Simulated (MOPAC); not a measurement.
# PM6-D3 run of C2H3O (SMILES [CH2]C=O)

What is the vertical ionisation energy of C2H3O at PM6-D3? 

The results are computed with MOPAC 23.2.5.

11 further runs of the same task are left out: 2 that didn't finish, 9 set aside as unsound or not needed.

### Step 1. The structure to begin with

The species is C2H3O (6 atoms), meant as a doublet with charge 0. SMILES: `[CH2]C=O`. The shape was relaxed beforehand at PM6-D3.

Bond lengths: C1–C2 1.456 Å, C2–O3 1.221 Å, C1–H4 1.075 Å, C1–H5 1.071 Å, C2–H6 1.103 Å. Angles: C1–C2–O3 121.8°, C1–C2–H6 117.1°, O3–C2–H6 121.1°, C2–C1–H4 120.2°, C2–C1–H5 122.2°, H4–C1–H5 117.6°.

### Step 2. The harmonic vibrations at PM6-D3

job.mop reads:

```
PM6-D3 FORCE DOUBLET UHF THERMO AUX(PRECISION=6) T=10M THREADS=1
C2H3O, PM6-D3

C     -0.497695 1     0.225586 1    -0.492145 1
C      0.506206 1    -0.238873 1     0.454269 1
O      0.258080 1    -1.096177 1     1.287413 1
H     -1.490579 1    -0.186436 1    -0.472175 1
H     -0.286951 1     0.977224 1    -1.225089 1
H      1.508181 1     0.218084 1     0.388460 1
```

On the command line:

```console
$ mopac job.mop
```

job.out:

```text
MOPAC v23.2.5
PM6-D3 CALCULATION RESULTS
[...]
           Empirical Formula: C2 H3 O  =     6 atoms
      MOLECULAR POINT GROUP   :   Cs
[...]
 DIPOLE           X         Y         Z       TOTAL
 POINT-CHG.    -1.803    -2.543     0.000     3.118
 HYBRID        -0.089     0.172    -0.000     0.193
 SUM           -1.892    -2.372     0.000     3.034
          GRADIENT NORM =   0.00862
[...]
          ZERO POINT ENERGY      24.271 KCAL/MOL
[...]
 FREQUENCY           136.50         C 1 -- H 5         +42.7% (259.8%)      0.0%
[...]
 FREQUENCY           483.81         C 1 -- C 2         +27.2% (125.8%)      0.6%
[...]
 FREQUENCY          1674.58         C 2 -- O 3         +58.3% ( 99.6%)    100.0%
[...]
 FREQUENCY          2649.02         C 2 -- H 6         +96.2% ( 99.2%)    100.0%
[...]
 FREQUENCY          2729.98         C 1 -- H 4         +56.3% ( 77.2%)     98.8%
[...]
 FREQUENCY          2769.16         C 1 -- H 5         +58.4% ( 75.1%)     97.4%
[...]
   TEMP. (K)   PARTITION FUNCTION   H.O.F.    ENTHALPY  HEAT CAPACITY ENTROPY
                                   KCAL/MOL   CAL/MOLE    CAL/K/MOL  CAL/K/MOL
 298.00  VIB.     0.2401D+01                   691.7373     5.2057     4.0622
         ROT.     0.1015D+05                   888.2803     2.9808    21.3127
         INT.     0.2437D+05                  1580.0176     8.1865    25.3749
         TRA.     0.2730D+27                  1480.4672     4.9680    37.2032
         TOT.                       -1.807    3060.4848    13.1545    62.5780
 200.00  VIB.     0.1658D+01                   290.9245     3.0625     2.4596
         ROT.     0.5579D+04                   596.1613     2.9808    20.1240
[...]
           FORCE CONSTANT IN CARTESIAN COORDINATES (Millidynes/A)
    ATOM   CHEMICAL       X               Y               Z
   NUMBER   SYMBOL  FORCE CONSTANT  FORCE CONSTANT  FORCE CONSTANT
      1       C        8.034291        6.795237        1.477441
      2       C        8.744154       11.455484        2.272519
      3       O        4.246943        9.122992        0.266707
      4       H        1.653231        3.205913        0.179028
      5       H        1.749277        3.123930        0.164995
      6       H        1.475460        3.345016        0.296737
[...]
 * JOB ENDED NORMALLY *
[...]
```

It took 0.1 s on 1 thread of Arm Neoverse N1, shared host.

### Step 3. The singlet cation: the energy at PM6-D3

job.mop, as its differences from that of step 2:

```diff
@@ -1,3 +1,3 @@
-PM6-D3 FORCE DOUBLET UHF THERMO AUX(PRECISION=6) T=10M THREADS=1
-C2H3O, PM6-D3
+PM6-D3 1SCF DISP CHARGE=1 THREADS=1 AUX(PRECISION=6)
+C2H3O charge 1
```

On the command line:

```console
$ mopac job.mop
```

job.out:

```text
MOPAC v23.2.5
PM6-D3 CALCULATION RESULTS
[...]
           Empirical Formula: C2 H3 O  =     6 atoms
      MOLECULAR POINT GROUP   :   Cs
[...]
     SCF FIELD WAS ACHIEVED
[...]
                              SUM =        240.70641 KCAL/MOL = FINAL HEAT OF FORMATION
          TOTAL ENERGY            =       -564.99419 EV
          ELECTRONIC ENERGY       =      -1356.97267 EV
          CORE-CORE REPULSION     =        791.97848 EV
          COSMO AREA              =         79.54 SQUARE ANGSTROMS
          COSMO VOLUME            =         61.31 CUBIC ANGSTROMS
          IONIZATION POTENTIAL    =         16.766207 EV
          HOMO LUMO ENERGIES (EV) =        -16.766-10.061
          NO. OF FILLED LEVELS    =          8
          MOLECULAR WEIGHT        =         43.0451         POINT GROUP:  Cs
[...]
                             CARTESIAN COORDINATES
   1    C       -0.497695000     0.225586000    -0.492145000
   2    C        0.506206000    -0.238873000     0.454269000
   3    O        0.258080000    -1.096177000     1.287413000
   4    H       -1.490579000    -0.186436000    -0.472175000
   5    H       -0.286951000     0.977224000    -1.225089000
   6    H        1.508181000     0.218084000     0.388460000
           Empirical Formula: C2 H3 O  =     6 atoms
      MOLECULAR POINT GROUP   :   Cs
[...]
              NET ATOMIC CHARGES AND DIPOLE CONTRIBUTIONS
  ATOM NO.   TYPE          CHARGE      No. of ELECS.   s-Pop       p-Pop
    1          C           0.348667        3.6513     1.27951     2.37182
    2          C           0.146828        3.8532     1.15411     2.69906
    3          O          -0.089153        6.0892     1.87740     4.21175
    4          H           0.194104        0.8059     0.80590
    5          H           0.190078        0.8099     0.80992
    6          H           0.209477        0.7905     0.79052
 DIPOLE           X         Y         Z       TOTAL
 POINT-CHG.    -1.163     3.478    -4.323     5.669
 HYBRID        -0.376    -0.070    -0.087     0.393
 SUM           -1.540     3.408    -4.411     5.783
[...]
 * JOB ENDED NORMALLY *
[...]
```

Run time: 0.04 s. Hardware: 1 thread of Arm Neoverse N1, shared host.

### Step 4. Results

At PM6-D3:

| quantity | value |
| --- | --- |
| run 2, PM6-D3: heat of formation | -1.8 kcal/mol |
| run 2, PM6-D3: lowest harmonic wavenumber | 136 cm⁻¹ |
| run 2, PM6-D3: highest harmonic wavenumber | 2769 cm⁻¹ |
| run 2, PM6-D3: zero-point energy | 101.5 kJ/mol |
| singlet cation: total energy | -20.76315 Eh |
| singlet cation: HOMO energy | -16.77 eV |
| singlet cation: LUMO energy | -10.06 eV |
| singlet cation: HOMO–LUMO gap | 6.70 eV |
| singlet cation: dispersion energy | -2.01 kJ/mol |
| singlet cation: heat of formation | 240.7 kcal/mol |
| vertical ionisation energy (to the singlet cation) | 10.516 eV |

In words: Removing an electron at fixed nuclei costs 10.52 eV (243 kcal/mol). Only the singlet of the ionised species was computed; a triplet could lie lower. All 12 modes (run 2, PM6-D3) are real, so the shape is a minimum at this level.
